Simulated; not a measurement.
# C5H10 (1-pentene) at BLYP-D4/3-21G (accuracy low)

Aim: the vertical electron affinity of C5H10 (1-pentene) at BLYP-D4/3-21G (accuracy low), from 2 runs. 

The results are computed with an electronic-structure code.

## (1) The system as given

The species is C5H10 (15 atoms), typed as a singlet with charge 0. SMILES: `C=CCCC`. The coordinates come from a PBE0-D4/def2-TZVP relaxation.

Bond lengths: C1–C2 1.326 Å, C2–C3 1.492 Å, C3–C4 1.529 Å, C4–C5 1.519 Å, C1–H6 1.084 Å, C1–H7 1.086 Å, C2–H8 1.090 Å, C3–H9 1.097 Å, C3–H10 1.095 Å, C4–H11 1.095 Å, C4–H12 1.096 Å, C5–H13 1.094 Å, C5–H14 1.092 Å, C5–H15 1.092 Å. Some angles: C1–C2–C3 125.5°, C2–C3–C4 113.0°, C3–C4–C5 113.2°, C1–C2–H8 118.8°, C3–C2–H8 115.7°, C2–C1–H6 121.7°, C2–C1–H7 121.3°, C2–C3–H9 108.9°, C2–C3–H10 109.6°, C4–C3–H9 108.6°.

## (2) Energy and forces at BLYP-D4/3-21G (accuracy low)

job.yaml reads:

```yaml
crystal:
  periodic: [false, false, false]
  atoms:
    - symbol: C
      position_ang: [-0.465800, 1.494900, 1.641300]
    - symbol: C
      position_ang: [-0.106700, 0.249500, 1.363600]
    - symbol: C
      position_ang: [0.933300, -0.151100, 0.371600]
    - symbol: C
      position_ang: [0.382800, -1.036500, -0.747200]
    - symbol: C
      position_ang: [-0.616700, -0.321100, -1.638900]
    - symbol: H
      position_ang: [-1.232300, 1.716600, 2.374900]
    - symbol: H
      position_ang: [0.000400, 2.340800, 1.144800]
    - symbol: H
      position_ang: [-0.605200, -0.569000, 1.882700]
    - symbol: H
      position_ang: [1.728400, -0.698400, 0.892300]
    - symbol: H
      position_ang: [1.394800, 0.744600, -0.058300]
    - symbol: H
      position_ang: [1.219900, -1.402800, -1.349900]
    - symbol: H
      position_ang: [-0.084500, -1.923400, -0.303900]
    - symbol: H
      position_ang: [-0.157700, 0.545800, -2.123100]
    - symbol: H
      position_ang: [-1.472200, 0.041100, -1.064100]
    - symbol: H
      position_ang: [-0.992400, -0.981000, -2.424100]
basis:
  gaussian:
    orbitals: 3-21G.json
accuracy: low
hamiltonian:
  xc: {name: BLYP}
  dispersion: d4
  pseudopotentials: {relativity: none}
output: {forces: true, orbitals: {seedname: orbitals}}
```

The basis set 3-21G is read from a file made from the Basis Set Exchange's data (not shown).

The run is started by

```console
$ dft run job.yaml --threads 1 --pin off --max-ram 2610MiB --events-out events.jsonl --progress --plain --runs-dir runs
```

Output, cut to the lines that bear on the results:

```text
Warning: RAYON_NUM_THREADS=1 ignored (pool sized by the plan → 1); use --threads N
Functional definition: BLYP
  name "BLYP"
[...]
845 factors; integrals over basis functions are off by at most 8.5e-4 eV
[...]
mean field -5315.28904856 eV, -195.3332697024 hartree, gradient 2.5e-5 eV, S^2 0.000000; 0 other end points of the search recorded, 0 dependent functions left out
[...]
reference -5315.28936658 eV, -195.3332813892 hartree; 20, 20 occupied and 45, 45 virtual orbitals, 845 factors
Total energy: -5315.89675447 eV, -195.3556024826 hartree
Atom 0 at    -0.465800     1.494900     1.641300 Å, force    -0.176476     0.625888     0.099490 eV/Å
Atom 1 at    -0.106700     0.249500     1.363600 Å, force    -0.222034    -0.504410     0.187201 eV/Å
Atom 2 at     0.933300    -0.151100     0.371600 Å, force     0.498945     0.224495     0.138699 eV/Å
Atom 3 at     0.382800    -1.036500    -0.747200 Å, force     0.139367    -0.588703    -0.100187 eV/Å
Atom 4 at    -0.616700    -0.321100    -1.638900 Å, force    -0.385856     0.294065    -0.298914 eV/Å
Atom 5 at    -1.232300     1.716600     2.374900 Å, force    -0.205709     0.123481     0.191106 eV/Å
Atom 6 at     0.000400     2.340800     1.144800 Å, force     0.094273     0.247966    -0.103421 eV/Å
Atom 7 at    -0.605200    -0.569000     1.882700 Å, force    -0.091365    -0.270322     0.103978 eV/Å
Atom 8 at     1.728400    -0.698400     0.892300 Å, force     0.279786    -0.211860     0.169648 eV/Å
Atom 9 at     1.394800     0.744600    -0.058300 Å, force     0.128349     0.278635    -0.168897 eV/Å
Atom 10 at     1.219900    -1.402800    -1.349900 Å, force     0.285323    -0.096457    -0.219261 eV/Å
Atom 11 at    -0.084500    -1.923400    -0.303900 Å, force    -0.174570    -0.267996     0.166853 eV/Å
Atom 12 at    -0.157700     0.545800    -2.123100 Å, force     0.182082     0.278064    -0.141033 eV/Å
Atom 13 at    -1.472200     0.041100    -1.064100 Å, force    -0.238432     0.106054     0.234766 eV/Å
Atom 14 at    -0.992400    -0.981000    -2.424100 Å, force    -0.113682    -0.238899    -0.260027 eV/Å
Dipole moment:     0.026002    -0.054085    -0.025014 e Å
```

Run time: 2.1 s. Hardware: 1 thread of Arm Neoverse V2, shared host; peak memory 0.11 GiB.

## (3) The doublet anion

Changes to job.yaml since step 2:

```diff
@@ -36,3 +36,6 @@
     orbitals: 3-21G.json
-accuracy: low
+total_charge: -1
+magnetization:
+  spin_polarized: false
+  initial_magnetization: 1
 hamiltonian:
@@ -41,2 +44,3 @@
   pseudopotentials: {relativity: none}
+accuracy: low
 output: {forces: true, orbitals: {seedname: orbitals}}
```

The basis set 3-21G is read from a file made from the Basis Set Exchange's data (not shown).

The run is started by

```console
$ dft run job.yaml --threads 1 --pin off --max-ram 2610MiB --events-out events.jsonl --progress --plain --runs-dir runs
```

Output, cut to the lines that bear on the results:

```text
Warning: RAYON_NUM_THREADS=1 ignored (pool sized by the plan → 1); use --threads N
[... 2 set-up lines as earlier in the session ...]
[...]
845 factors; integrals over basis functions are off by at most 8.5e-4 eV
[...]
mean field -5311.80692527 eV, -195.2053040316 hartree, gradient 5.1e-5 eV, S^2 0.750000; 4 other end points of the search recorded, 0 dependent functions left out
[...]
reference -5311.80718124 eV, -195.2053134385 hartree; 21, 20 occupied and 44, 45 virtual orbitals, 845 factors
Total energy: -5312.52486630 eV, -195.2316878780 hartree
Atom 0 at    -0.465800     1.494900     1.641300 Å, force    -1.321776     4.785350     1.185810 eV/Å
Atom 1 at    -0.106700     0.249500     1.363600 Å, force     0.802648    -4.253788    -1.273941 eV/Å
Atom 2 at     0.933300    -0.151100     0.371600 Å, force    -0.850226     0.339711     0.893667 eV/Å
[...]
Atom 5 at    -1.232300     1.716600     2.374900 Å, force    -0.264650     0.273289     0.309402 eV/Å
Atom 6 at     0.000400     2.340800     1.144800 Å, force     0.032076     0.417770    -0.163561 eV/Å
Atom 7 at    -0.605200    -0.569000     1.882700 Å, force     0.000837    -0.477077     0.180580 eV/Å
Atom 8 at     1.728400    -0.698400     0.892300 Å, force     1.242621    -0.859925     0.015377 eV/Å
Atom 9 at     1.394800     0.744600    -0.058300 Å, force     0.205739     0.378268    -0.243845 eV/Å
Atom 10 at     1.219900    -1.402800    -1.349900 Å, force     0.840971    -0.458635    -0.873027 eV/Å
Atom 11 at    -0.084500    -1.923400    -0.303900 Å, force    -0.235158    -0.272096     0.238751 eV/Å
Atom 12 at    -0.157700     0.545800    -2.123100 Å, force     0.340130     0.400912    -0.229494 eV/Å
Atom 13 at    -1.472200     0.041100    -1.064100 Å, force    -0.103919     0.086456     0.420317 eV/Å
Atom 14 at    -0.992400    -0.981000    -2.424100 Å, force    -0.119989    -0.453237    -0.527658 eV/Å
Dipole moment:     0.028585    -0.370567    -0.606817 e Å
```

Wall time 6 s (1 thread of Arm Neoverse V2, shared host); peak memory 0.14 GiB.

## (4) What came out

Level: BLYP-D4/3-21G (accuracy low).

| quantity | value |
| --- | --- |
| singlet C5H10: total energy | -195.35560 Eh |
| singlet C5H10: dipole moment | 0.31 D |
| singlet C5H10: HOMO energy | -5.74 eV |
| singlet C5H10: LUMO energy | 0.18 eV |
| singlet C5H10: HOMO–LUMO gap | 5.92 eV |
| singlet C5H10: dispersion energy | -58.60 kJ/mol |
| singlet C5H10: largest force on an atom | 0.658 eV/Å |
| doublet anion: total energy | -195.23169 Eh |
| doublet anion: dispersion energy | -69.25 kJ/mol |
| doublet anion: ⟨S²⟩ | 0.750 |
| doublet anion: largest force on an atom | 5.104 eV/Å |
| vertical electron affinity (to the doublet anion) | -3.372 eV |

The anion lies 3.37 eV (325 kJ/mol) above the neutral: the electron isn't bound at this level, and such a value depends on the basis. Without diffuse functions anions come out too high. The largest force (singlet C5H10) is 0.66 eV/Å: the shape isn't a stationary point for this species at this level. The accuracy setting (singlet C5H10) is loose, so the last digits carry no meaning. The HOMO of this anion lies above zero, so its frontier levels hang on the basis. The accuracy setting (doublet anion) is loose, so the last digits carry no meaning. The HOMO (doublet anion) lies at positive energy, 6.93 eV, as semi-local functionals often give for anions: either the electron is unbound or self-interaction and a compact basis push the level up; values depend on the basis.
